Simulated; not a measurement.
Pulling on the C1–H2 bond in CH (multiplicity 2 held). Energies count from the point at 1.124 Å.


Restricted levels (R-, RO-) in cc, def2 and unpolarised 6-31G sets keep to the state of the molecule at rest. U- levels take the lowest unrestricted solution at each point, which mixes spins at long bonds. Active spaces are followed from rest. Full CI gives the lowest state of the spin. Levels need not reach the same state.

Correlated levels freeze the cores.

The values were computed with Gaussian orbitals. Values without a source in brackets are computed.

| level | energy at R = 4.494 Å (kcal/mol) |
|---|---|
| U-HF/cc-pVDZ | 56.43 |
| RO-MP2/cc-pVDZ | 101.83 |
| U-MP2/cc-pVDZ | 69.53 |
| RO-SCS-MP2/cc-pVDZ | (withheld) |
| U-SCS-MP2/cc-pVDZ | (withheld) |
| U-CCSD/cc-pVDZ | 74.60 |
| U-CCSD(T)/cc-pVDZ | 75.20 |
| SC-NEVPT2 on CASSCF(5,5)/cc-pVDZ | 73.35 |
| FCI/cc-pVDZ | 75.56 |

### Question
Complete the blanks.

### Answer

- RO-SCS-MP2/cc-pVDZ, energy at R = 4.494 Å (kcal/mol): 83.97
- U-SCS-MP2/cc-pVDZ, energy at R = 4.494 Å (kcal/mol): 70.98

Doubts at one or more of the structures used: a spin-contaminated determinant (U-HF/cc-pVDZ, U-MP2/cc-pVDZ, U-SCS-MP2/cc-pVDZ, U-CCSD/cc-pVDZ, U-CCSD(T)/cc-pVDZ); a restricted determinant that unrestricted orbitals would lower (RO-MP2/cc-pVDZ, RO-SCS-MP2/cc-pVDZ); T1 above 0.05 (U-CCSD/cc-pVDZ, U-CCSD(T)/cc-pVDZ).
